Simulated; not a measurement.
# C3H3F2N: harmonic frequencies at the relaxed geometry, by script

Wanted for C3H3F2N: harmonic frequencies at the relaxed geometry. SMILES: NC=C=C(F)F.

Computed with an electronic-structure code through its Python package. Level of theory: PBE/cc-pVDZ.

**1. Starting point**

Bond lengths: N1–C2 1.370 Å, C2–C3 1.318 Å, C3–C4 1.263 Å, C4–F5 1.298 Å, C4–F6 1.417 Å, N1–H7 0.965 Å, N1–H8 1.033 Å, C2–H9 1.102 Å. Angles: N1–C2–C3 122.8°, N1–C2–H9 113.5°, C3–C2–H9 123.3°, C2–N1–H7 116.6°, C2–N1–H8 108.8°, H7–N1–H8 116.1°, C2–C3–C4 173.7°, C3–C4–F5 126.8°, C3–C4–F6 115.5°, F5–C4–F6 117.7°.

No structure file is read: the coordinates are typed or built in the script.

**2. The code**

Contents of c3h3f2n_freq.py:

```python
"""Harmonic frequencies of C3H3F2N at its relaxed geometry."""

import dft
from ase import Atoms
import numpy as np

atoms = Atoms(["N", "C", "C", "C", "F", "F", "H", "H", "H"], positions=[
    [-0.1077, -1.5047, 0.9154],
    [0.6348, -0.4799, 0.3899],
    [0.0943, 0.546, -0.236],
    [-0.2971, 1.5849, -0.8385],
    [0.3671, 2.6886, -0.9961],
    [-1.6117, 1.5264, -1.3638],
    [0.3354, -2.357, 1.006],
    [-1.0303, -1.5187, 0.4517],
    [1.7038, -0.5319, 0.6543],
])
geometry = dft.Crystal.molecule_from_ase(atoms)

calc = geometry.calculation().basis(gaussian="cc-pVDZ").functional("pbe")
symbols = [site.symbol for site in geometry.cartesian_sites]
start = np.array([site.position_ang for site in geometry.cartesian_sites], dtype=float)
def progress(event):
    if event["event"] == "relax_step":
        row = event["data"]
        print(f"step {row['step']:3d}  E = {row['lagrangian_ev']:.6f} eV  largest force component {row['allowed_force_max_ev_ang']:.4f} eV/A")


rep = calc.relax(force_tolerance=0.003, max_steps=100).session().plan().execute(on_event=progress).report
end = np.array(rep["positions_ang"])

print("final positions (A) and the move of each atom")
for symbol, xyz, old in zip(symbols, end, start):
    print(f"{symbol:2s} {xyz[0]:10.5f} {xyz[1]:10.5f} {xyz[2]:10.5f}   {np.linalg.norm(xyz - old):7.4f}")

# frequencies need a stationary point, so they are taken at the relaxed geometry
minimum = dft.Crystal.molecule()
for symbol, place in zip(symbols, end):
    minimum = minimum.atom(symbol, place.tolist())
vibrating = (
    minimum.calculation()
    .basis(gaussian="cc-pVDZ")  # the orbital basis, by name
    .functional("pbe")
    .phonons(temperatures=(298.15, 498.15, 100))
)
vib = vibrating.run(threads=1).report["vibrations"]
sums = vib["harmonic_sums"]
modes = [m["omega_inv_cm"] for m in sums["modes_at_gamma"] if m["rigid_motion"] == "no"]
print("frequencies (1/cm):", " ".join(f"{w:.0f}" for w in modes))
print("imaginary modes:", sum(w < 0 for w in modes), " zero-point energy:", round(sums["zero_point_energy_ev"], 4), "eV")
print("T (K)   F_vib (eV)   S_vib (meV/K)   C_vib (meV/K)")
for row in zip(sums["temperatures_k"], sums["vibrational_free_energy_ev"], vib["entropy_ev_per_k"], vib["heat_capacity_ev_per_k"]):
    print(f"{row[0]:6.1f} {row[1]:11.4f} {1000 * row[2]:13.4f} {1000 * row[3]:15.4f}")
```

**3. Running it**

The run is started by

```bash
$ python c3h3f2n_freq.py
```

What it wrote:

```text
step   1  E = -10069.190038 eV  largest force component 2.7213 eV/A
step   2  E = -10070.023636 eV  largest force component 1.6717 eV/A
step   3  E = -10070.483041 eV  largest force component 1.6215 eV/A
step   4  E = -10070.787874 eV  largest force component 1.2075 eV/A
step   5  E = -10071.011086 eV  largest force component 1.1585 eV/A
step   6  E = -10071.181615 eV  largest force component 0.6242 eV/A
step   7  E = -10071.241254 eV  largest force component 0.2879 eV/A
step   8  E = -10071.220853 eV  largest force component 0.7484 eV/A
step   9  E = -10071.245183 eV  largest force component 0.1206 eV/A
step  10  E = -10071.246080 eV  largest force component 0.2598 eV/A
step  11  E = -10071.247962 eV  largest force component 0.0357 eV/A
step  12  E = -10071.248217 eV  largest force component 0.0326 eV/A
step  13  E = -10071.248315 eV  largest force component 0.0069 eV/A
step  14  E = -10071.248329 eV  largest force component 0.0030 eV/A
step  15  E = -10071.248326 eV  largest force component 0.0083 eV/A
step  16  E = -10071.248330 eV  largest force component 0.0016 eV/A
final positions (A) and the move of each atom
N    -0.02212   -1.44828    1.10712    0.2174
C     0.61501   -0.59136    0.22544    0.1997
C     0.10110    0.49793   -0.34448    0.1188
C    -0.34039    1.60088   -0.88725    0.0671
F    -0.33443    2.82645   -0.32250    0.9823
F    -0.89260    1.71513   -2.11326    1.0557
H     0.32803   -2.40789    1.13150    0.1356
H    -1.04253   -1.38537    1.13330    0.6946
H     1.67653   -0.85377    0.05303    0.6825
frequencies (1/cm): 87 120 240 416 448 530 540 568 581 762 872 1078 1153 1188 1277 1509 1582 2052 3044 3459 3580
imaginary modes: 0  zero-point energy: 1.5553 eV
T (K)   F_vib (eV)   S_vib (meV/K)   C_vib (meV/K)
 298.1      1.4814        0.5674          0.6631
 398.1      1.4136        0.7853          0.8451
 498.1      1.3247        0.9908          0.9891
```

Run time: 2.4 min. Hardware: 1 thread of Arm Neoverse V2, shared host; peak memory 0.21 GiB.

**4. What each run gave**

The 2 runs, in the order started:

```tsv
run	kind of run	energy from run 2 (eV)	SCF cycles in all	CPU time (s)
1	relaxation	0.0000	157	50
2	phonons	0.0000	346	93
```

**5. Path of the relaxation of run 1**

The steps of the relaxation:

| step | E - E(step 1) (eV) | largest force component (eV/Å) |
| --- | --- | --- |
| 1 | 0.0000 | 2.7213 |
| 2 | -0.8336 | 1.6717 |
| 3 | -1.2930 | 1.6215 |
| 4 | -1.5978 | 1.2075 |
| 5 | -1.8210 | 1.1585 |
| 6 | -1.9916 | 0.6242 |
| 7 | -2.0512 | 0.2879 |
| 8 | -2.0308 | 0.7484 |
| 9 | -2.0551 | 0.1206 |
| 10 | -2.0560 | 0.2598 |
| 11 | -2.0579 | 0.0357 |
| 12 | -2.0582 | 0.0326 |
| 13 | -2.0583 | 0.0069 |
| 14 | -2.0583 | 0.0030 |
| 15 | -2.0583 | 0.0083 |
| 16 | -2.0583 | 0.0016 |

Step 1 is the start. Steps 8, 15 were tried and not accepted.

Before: Bond lengths: N1–C2 1.370 Å, C2–C3 1.318 Å, C3–C4 1.263 Å, C4–F5 1.298 Å, C4–F6 1.417 Å, N1–H7 0.965 Å, N1–H8 1.033 Å, C2–H9 1.102 Å. Angles: N1–C2–C3 122.8°, N1–C2–H9 113.5°, C3–C2–H9 123.3°, C2–N1–H7 116.6°, C2–N1–H8 108.8°, H7–N1–H8 116.1°, C2–C3–C4 173.7°, C3–C4–F5 126.8°, C3–C4–F6 115.5°, F5–C4–F6 117.7°.

After: Bond lengths: N1–C2 1.385 Å, C2–C3 1.332 Å, C3–C4 1.306 Å, C4–F5 1.349 Å, C4–F6 1.349 Å, N1–H7 1.022 Å, N1–H8 1.023 Å, C2–H9 1.107 Å. Angles: N1–C2–C3 126.9°, N1–C2–H9 113.2°, C3–C2–H9 119.8°, C2–N1–H7 116.0°, C2–N1–H8 115.9°, H7–N1–H8 113.5°, C2–C3–C4 176.8°, C3–C4–F5 126.3°, C3–C4–F6 126.0°, F5–C4–F6 107.8°.

**6. Harmonic frequencies**

Frequencies (cm⁻¹; negative: imaginary): 87, 120, 240, 416, 448, 530, 540, 568, 581, 762, 872, 1078, 1153, 1188, 1277, 1509, 1582, 2052, 3044, 3459, 3580.

**7. Outcome**

| quantity | value |
| --- | --- |
| runs compared | 2 |
| moves of the relaxation of run 1 | 13 |
| energy gained in run 1 | 2.058 eV |
| last largest force component of run 1 | 0.0016 eV/Å |
| highest frequency | 3580 cm⁻¹ |
| imaginary modes | 0 |
| zero-point energy | 1.555 eV |

In words: Run 1: After 13 moves the largest shift is 1.056 Å, of atom 6 (F). So large a move can change the bonding: the results belong to the relaxed structure. All frequencies are real, so the geometry is a minimum. The values are harmonic; measured fundamentals also hold anharmonic shifts, mostly downward for stretches. The frequencies are harmonic and unscaled, in a modest basis. The result belongs to the one conformer reached from this start, and soft torsions count as harmonic oscillators.
